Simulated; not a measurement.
Input for the program: R-wB97X-V/def2-TZVPPD on CH2F2 (SMILES FCF) with ghost functions, monomers drawn apart or pushed together. Files ending in .json are basis or fitting sets from the Basis Set Exchange.

Input:
```yaml
crystal:
  periodic: [false, false, false]
  atoms:
    - {symbol: F, position_ang: [-0.26203571, 0.81569336, 4.21592167]}
    - {symbol: C, position_ang: [-0.18605790, -0.53492768, 4.40871300]}
    - {symbol: F, position_ang: [-1.39462360, -1.07601668, 4.07189839]}
    - {symbol: H, position_ang: [-0.00572543, -0.72343142, 5.46787384]}
    - {symbol: H, position_ang: [0.57184754, -0.93772082, 3.73959934]}
basis:
  gaussian:
    orbitals: def2-TZVPPD.json
    ghost_atoms:
      - {symbol: C, position_ang: [-0.33213211, -0.10086546, -0.01567939]}
      - {symbol: O, position_ang: [0.64597051, -0.71396437, 0.31739458]}
      - {symbol: H, position_ang: [-0.54541780, 0.11585582, -1.07976486]}
      - {symbol: H, position_ang: [-1.06458301, 0.27577816, 0.71961310]}
hamiltonian:
  xc: {name: wB97X-V}
scf: {lower_state_search: off}
```

The head of its log:

```
WARN dft: RAYON_NUM_THREADS=1 ignored (pool sized by the plan → 1); use --threads N
Functional definition: wB97X-V
these checks for a lower state are left out or cut short: stability, starts, cluster_reference, orbital_swaps, neighbouring_geometries, increment
integrals: 0.21 GiB planned
1128 factors; their error is unknown
integrals: 0.24 GiB planned
352 factors; integrals over basis functions are off by at most 4.1e-5 eV
mean field: 1.64 GiB planned
mean field evaluation 1: about -6502.6382 eV, gradient 3.0e1 eV
mean field evaluation 2: about -6502.7092 eV, gradient 3.2e1 eV
```

### Question
Give the final energy of this run.

### Answer
-239.0155 hartree.
